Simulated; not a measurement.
Related cells compared by their lattice constants.

Cell A: MoP2 (Cmc2₁), 6 atoms in the cell; this is a cell from a database of computed structures that this text hasn't matched to a measured one; spin state with PBE: run without spin, k-point mesh 12×8×12 on the run's own vectors.
```yaml
crystal:
  lattice:
    - [3.16194, 0.00000, 0.00000]
    - [0.00000, 0.00000, -5.00561]
    - [-1.58097, 5.61363, 0.00000]
  atoms:
    - { symbol: Mo, position: [0.09333, 0.49832, 0.18666] }
    - { symbol: Mo, position: [0.90667, 0.99832, 0.81334] }
    - { symbol: P, position: [0.43060, 0.38006, 0.86121] }
    - { symbol: P, position: [0.56940, 0.88006, 0.13879] }
    - { symbol: P, position: [0.70191, 0.19663, 0.40381] }
    - { symbol: P, position: [0.29809, 0.69663, 0.59619] }
```

Cell B: WP2 (Cmc2₁), 6 atoms in the cell; this is a cell from a database of computed structures that this text hasn't matched to a measured one; spin state with PBE: run without spin, k-point mesh 12×8×12 on the run's own vectors.
```yaml
crystal:
  lattice:
    - [3.18684, 0.00000, 0.00000]
    - [0.00000, 0.00000, -5.00463]
    - [-1.59342, 5.60690, 0.00000]
  atoms:
    - { symbol: P, position: [0.93038, 0.38284, 0.86076] }
    - { symbol: P, position: [0.06962, 0.88284, 0.13924] }
    - { symbol: P, position: [0.20181, 0.20001, 0.40361] }
    - { symbol: P, position: [0.79819, 0.70001, 0.59639] }
    - { symbol: W, position: [0.59328, 0.50015, 0.18656] }
    - { symbol: W, position: [0.40672, 0.00015, 0.81344] }
```

Computed with an electronic-structure code (plane waves, PAW), the program's default PAW set. Each column's cells are at rest at that level. The structures are the rest points that the relaxations reached, not proven lowest. The meshes named are those of the closing points. Distinct lengths of the conventional cell; for sheets those of the run's cell.

Values (Å):

```
system                   PBE
------  --------------------
A       3.162, 11.227, 5.006
B       3.187, 11.214, 5.005
```

With PBE the first length of B exceeds that of A by 0.025 Å.

The program is a code for electronic structure.
